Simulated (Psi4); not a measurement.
**CH4N2S (SMILES NC(N)=S): CAM-B3LYP/aug-cc-pVDZ (sweep point 5)**

Aim: the vertical ionisation energy of CH4N2S at CAM-B3LYP/aug-cc-pVDZ (sweep point 5), from 2 runs. 

Program for the calculation: Psi4 1.11.

4 further runs of the same task are left out: 4 set aside as unsound or not needed.

## Step 1: The system as given

The species is CH4N2S (8 atoms), meant as a singlet with charge 0. SMILES: `NC(N)=S`. The shape is that of a PBE0-D4/def2-TZVP optimisation. This is one conformer, not always the lowest.

Bond lengths: N1–C2 1.355 Å, C2–N3 1.355 Å, C2–S4 1.656 Å, N1–H5 1.005 Å, N1–H6 1.007 Å, N3–H7 1.005 Å, N3–H8 1.007 Å. Angles: N1–C2–N3 114.9°, N1–C2–S4 122.5°, N3–C2–S4 122.5°, C2–N1–H5 115.6°, C2–N1–H6 120.3°, C2–N3–H7 115.6°, C2–N3–H8 120.3°, H5–N1–H6 117.1°, H7–N3–H8 117.1°.

## Step 2: The energy at CAM-B3LYP/aug-cc-pVDZ (sweep point 5)

File calc.py:

```python
import psi4

psi4.set_memory(1600000000)
psi4.set_num_threads(1)
psi4.set_output_file('psi4.out', False)

molecule = psi4.geometry("""
0 1
N      0.26299318     2.12535608    -0.59490468
C     -0.39899677    -0.34685923    -0.66093171
N      0.23712283    -1.69060568     1.42334172
S     -1.87436265    -1.62943525    -3.10482002
H     -0.41967038     3.19552688    -2.00634112
H      0.58505921     2.98805385     1.06975506
H     -0.00931635    -3.56846433     1.29569072
H      1.61720872    -1.07359121     2.57821004
units bohr
symmetry c1
""")

psi4.set_options({
    'puream': True,
    'scf_type': 'pk',
    'dft_radial_points': 75,
    'dft_spherical_points': 302,
})

E, wfn = psi4.energy('cam-b3lyp/aug-cc-pVDZ', return_wfn=True)
print('E =', round(E, 9))
```

Started as:

```sh
python calc.py
```

psi4.out:

```text
Psi4 1.11 release

   => Loading Basis Set <=

    Name: AUG-CC-PVDZ
    Role: ORBITAL
    Keyword: BASIS

         ---------------------------------------------------------
                                   SCF
                              RKS Reference
                        1 Threads,   1525 MiB Core
         ---------------------------------------------------------

  ==> Geometry <==

    Molecular point group: c1
    Full point group: C1

    Geometry (in Bohr), charge = 0, multiplicity = 1:

       Center              X                  Y                   Z               Mass
    ------------   -----------------  -----------------  -----------------  -----------------
         N            0.998754951909     2.764977291765     0.623860332068    14.003074004430
         C            0.336765001909     0.292761981765     0.557833302068    12.000000000000
         N            0.972884601909    -1.050984468235     2.642106732068    14.003074004430
         S           -1.138600878091    -0.989814038235    -1.886055007932    31.972071174400
         H            0.316091391909     3.835148091765    -0.787576107932     1.007825032230
         H            1.320820981909     3.627675061765     2.288520072068     1.007825032230
         H            0.726445421909    -2.928843118235     2.514455732068     1.007825032230
         H            2.352970491909    -0.433969998235     3.796975052068     1.007825032230

  Running in c1 symmetry.

  Rotational constants: A =      0.35598  B =      0.17254  C =      0.11655 [cm^-1]
  Rotational constants: A =  10672.12197  B =   5172.67407  C =   3493.93586 [MHz]
  Nuclear repulsion =  158.226581208319743

  Charge       = 0
  Multiplicity = 1
  Electrons    = 40
  Nalpha       = 20
  Nbeta        = 20

  ==> Algorithm <==

  SCF Algorithm Type is PK.
  DIIS enabled.
  MOM disabled.
  Fractional occupation disabled.
  Guess Type is SAD.
  Energy threshold   = 1.00e-06
  Density threshold  = 1.00e-06
  Integral threshold = 1.00e-12

  ==> Primary Basis <==

  Basis Set: AUG-CC-PVDZ
    Blend: AUG-CC-PVDZ
    Number of shells: 58
    Number of basis functions: 132
    Number of Cartesian functions: 140
    Spherical Harmonics?: true
    Max angular momentum: 2

  ==> DFT Potential <==

   => LibXC <=

    Version 7.1.2

   => Composite Functional: CAM-B3LYP <=

    CAM-B3LYP Hyb-GGA Exchange-Correlation Functional

    Deriv               =              1
    GGA                 =           TRUE
    Meta                =          FALSE

    Exchange Hybrid     =           TRUE
    MP2 Hybrid          =          FALSE

   => Exchange Functionals <=

    0.3500         Becke 88 [omega = 0.3300]
    0.4600   Short-range recipe for B88 functional - erf [omega = 0.3300]

   => Exact (HF) Exchange <=

    0.4600            HF,LR [omega = 0.3300]
    0.1900               HF

   => Correlation Functionals <=

    0.1900   Vosko, Wilk & Nusair (VWN5)
    0.8100   Lee, Yang & Parr

   => LibXC Density Thresholds  <==

    XC_HYB_GGA_XC_CAM_B3LYP:  1.00E-14

   => Molecular Quadrature <=

    Radial Scheme          =       TREUTLER
    Pruning Scheme         =           NONE
    Nuclear Scheme         =       TREUTLER

    Blocking Scheme        =         OCTREE
    BS radius alpha        =              1
    Pruning alpha          =              1
    Radial Points          =             75
    Spherical Points       =            302
    Total Points           =         173806
    Total Blocks           =           1352
    Max Points             =            256
    Max Functions          =            132
    Weights Tolerance      =       1.00E-15

  ==> Integral Setup <==

  Using in-core PK algorithm.
   Calculation information:
      Number of atoms:                   8
      Number of AO shells:              58
      Number of primitives:            156
      Number of atomic orbitals:       140
      Number of basis functions:       132

      Integral cutoff                 1.00e-12
      Number of threads:                 1

  Performing in-core PK
  Using 115593093 doubles for integral storage.
  We computed 1463485 shell quartets total.
  Whereas there are 1464616 unique shell quartets.

  Computing range-separated integrals for PK
  We computed 1463485 wK shell quartets total.
  Whereas there are 1464616 wK unique shell quartets.

  ==> DiskJK: Disk-Based J/K Matrices <==

    J tasked:                  Yes
    K tasked:                  Yes
    wK tasked:                 Yes
    Omega:               3.300E-01
    Memory [MiB]:             1029
    Schwarz Cutoff:          1E-12

  Cached 16.7% of DFT collocation blocks in 0.104 [GiB].

  Minimum eigenvalue in the overlap matrix is 1.6573300418E-04.
  Reciprocal condition number of the overlap matrix is 1.5423719334E-05.
    Using symmetric orthogonalization.

  ==> Pre-Iterations <==

  SCF Guess: Superposition of Atomic Densities via on-the-fly atomic UHF (no occupation information).

   -------------------------
    Irrep   Nso     Nmo
   -------------------------
     A        132     132
   -------------------------
    Total     132     132
   -------------------------

  ==> Iterations <==

                        Total Energy        Delta E     RMS |[F,P]|

   @RKS iter SAD:  -547.80832690335603   -5.47808e+02   0.00000e+00
   @RKS iter   1:  -547.89751753260578   -8.91906e-02   6.17401e-03 DIIS/ADIIS
   @RKS iter   2:  -547.86368075105554    3.38368e-02   6.48093e-03 DIIS/ADIIS
   @RKS iter   3:  -548.18614083251543   -3.22460e-01   7.40509e-04 DIIS/ADIIS
   @RKS iter   4:  -548.19128848859009   -5.14766e-03   2.91670e-04 DIIS/ADIIS
   @RKS iter   5:  -548.19206559594954   -7.77107e-04   8.03125e-05 DIIS
   @RKS iter   6:  -548.19212191693271   -5.63210e-05   1.89995e-05 DIIS
   @RKS iter   7:  -548.19212724819192   -5.33126e-06   2.93843e-06 DIIS
   @RKS iter   8:  -548.19212758255912   -3.34367e-07   9.90430e-07 DIIS
  Energy and wave function converged.

  ==> Post-Iterations <==

   Electrons on quadrature grid:
      Ntotal   =   40.0000205539 ; deviation = 2.055e-05

    Orbital Energies [Eh]
    ---------------------

    Doubly Occupied:

       1A    -88.895074     2A    -14.446115     3A    -14.446089
       4A    -10.387681     5A     -7.958893     6A     -5.924464
       7A     -5.918528     8A     -5.915051     9A     -1.081116
      10A     -0.985917    11A     -0.818143    12A     -0.699692
      13A     -0.638627    14A     -0.620254    15A     -0.557608
      16A     -0.494328    17A     -0.436655    18A     -0.361892
      19A     -0.283782    20A     -0.272930

    Virtual:

      21A     -0.005748    22A      0.015145    23A      0.028568
      24A      0.033197    25A      0.053978    26A      0.071209
      27A      0.088330    28A      0.095307    29A      0.113360
      30A      0.119297    31A      0.124762    32A      0.125053
      33A      0.135603    34A      0.140196    35A      0.140617
      36A      0.165712    37A      0.166765    38A      0.168178
      39A      0.188354    40A      0.217893    41A      0.227199
      42A      0.254001    43A      0.258820    44A      0.270700
      45A      0.292070    46A      0.309843    47A      0.313168
      48A      0.328710    49A      0.356307    50A      0.368098
      51A      0.385203    52A      0.395781    53A      0.401730
      54A      0.415390    55A      0.418246    56A      0.469916
      57A      0.475289    58A      0.481939    59A      0.499742
      60A      0.501525    61A      0.520182    62A      0.524988
      63A      0.552027    64A      0.562689    65A      0.578662
      66A      0.587447    67A      0.604692    68A      0.618272
      69A      0.650223    70A      0.681163    71A      0.711765
      72A      0.737868    73A      0.745862    74A      0.765558
      75A      0.782753    76A      0.790395    77A      0.802682
      78A      0.864607    79A      0.874435    80A      0.884428
      81A      0.890575    82A      0.922801    83A      0.924736
      84A      0.972511    85A      1.022909    86A      1.051020
      87A      1.077589    88A      1.103826    89A      1.108523
      90A      1.159617    91A      1.185550    92A      1.227552
      93A      1.294646    94A      1.306609    95A      1.325920
      96A      1.382626    97A      1.477919    98A      1.501999
      99A      1.563655   100A      1.605378   101A      1.658531
     102A      1.695182   103A      1.750781   104A      1.829615
     105A      1.844024   106A      1.852322   107A      1.886773
     108A      1.961722   109A      1.994154   110A      2.088365
     111A      2.092400   112A      2.125093   113A      2.125797
     114A      2.163477   115A      2.191809   116A      2.218289
     117A      2.271449   118A      2.329351   119A      2.371049
     120A      2.379569   121A      2.467613   122A      2.559319
     123A      2.597031   124A      2.628333   125A      2.630967
     126A      2.760426   127A      2.869851   128A      3.025724
     129A      3.132884   130A      3.218095   131A      3.248010
     132A      3.515642

    Final Occupation by Irrep:
              A
    DOCC [    20 ]
    NA   [    20 ]
    NB   [    20 ]

  @RKS Final Energy:  -548.19212758255912

   => Energetics <=

    Nuclear Repulsion Energy =            158.2265812083197432
    One-Electron Energy =               -1066.6648436783343641
    Two-Electron Energy =                 394.9600581909402308
    DFT Exchange-Correlation Energy =     -34.7139233034847905
    Empirical Dispersion Energy =           0.0000000000000000
    VV10 Nonlocal Energy =                  0.0000000000000000
    Total Energy =                       -548.1921275825591238

Computation Completed

Properties will be evaluated at   0.000000,   0.000000,   0.000000 [a0]

Properties computed using the SCF density matrix

 Multipole Moments:

 ------------------------------------------------------------------------------------
     Multipole            Electronic (a.u.)      Nuclear  (a.u.)        Total (a.u.)
 ------------------------------------------------------------------------------------

 L = 1.  Multiply by 2.5417464519 to convert [e a0] to [Debye]
 Dipole X            :         -1.3792034            2.3207811            0.9415778
 Dipole Y            :         -1.1989622            2.0175071            0.8185449
 Dipole Z            :         -2.2846011            3.8442639            1.5596627
 Magnitude           :                                                    1.9972812

 ------------------------------------------------------------------------------------

	total time  =         32 seconds =       0.53 minutes
```

Standard output:

```text
E = -548.192127583
```

It took 34 s on 1 thread of Intel Xeon at 2.70GHz, shared host; peak memory 1.3 GiB.

[end of part 1 of 2]
